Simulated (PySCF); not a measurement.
## The electron affinity along group 16

All values are computed (PySCF 2.14, energy differences of UHF-based or UKS calculations, no spin-orbit coupling). Values in eV. The last column holds reference values (measured affinities from photodetachment; the arrow runs from anion to atom). Unmarked ones compare directly (S terms, centres of terms, or small fine structure); those marked * lie between the lowest fine-structure levels and include a spin-orbit shift.

| element | configurations | SCS-MP2 (valence) | CCSD (valence and next inner shell) | LDA | PBE | PBE0 | r2SCAN | reference |
| --- | --- | --- | --- | --- | --- | --- | --- | --- |
| O (aug-cc-pwCVDZ, non-relativistic) | [He] 2s2 2p5 → [He] 2s2 2p4 | 1.217 | 1.087 | 2.048 | 1.768 | 1.403 | 1.524 | 1.461 |
| S (aug-cc-pwCVDZ, non-relativistic) | [Ne] 3s2 3p5 → [Ne] 3s2 3p4 | 1.776 | 1.718 | 2.406 | 2.188 | 2.093 | 2.151 | 2.077 * |
| Se (aug-cc-pwCVDZ-PP with ECP10MDF, ECP) | [Ar] 3d10 4s2 4p5 → [Ar] 3d10 4s2 4p4 | 1.697 | 1.675 | 2.341 | 2.099 | 2.024 | 2.076 | 2.021 * |
| Te (aug-cc-pwCVDZ-PP with ECP28MDF, ECP) | [Kr] 4d10 5s2 5p5 → [Kr] 4d10 5s2 5p4 | 1.704 | 1.697 | 2.324 | 2.082 | 2.041 | 2.051 | 1.971 * |
| Po (aug-cc-pwCVDZ-PP with ECP60MDF, ECP) | [Xe] 4f14 5d10 6s2 6p5 → [Xe] 4f14 5d10 6s2 6p4 | 1.557 | 1.578 | 2.226 | 1.966 | 1.908 | 1.890 | n/a |

The highest occupied level of the anion is positive for O⁻ at LDA, PBE, PBE0, r2SCAN; S⁻ at LDA, PBE, PBE0, r2SCAN; Se⁻ at LDA, PBE, PBE0, r2SCAN; Te⁻ at LDA, PBE, r2SCAN; Po⁻ at LDA, PBE, r2SCAN, so there the basis helps to hold the electron.

For Po a determinant mixes LS terms or the coupling is close to jj, so these rows are model values.

"Valence" correlates the outer s and p shells and, in groups 3 to 12 and the f block, the outer d or f shell, open or full, or the next shell where the ion has no valence electron left; the wider scheme adds the next inner shell.
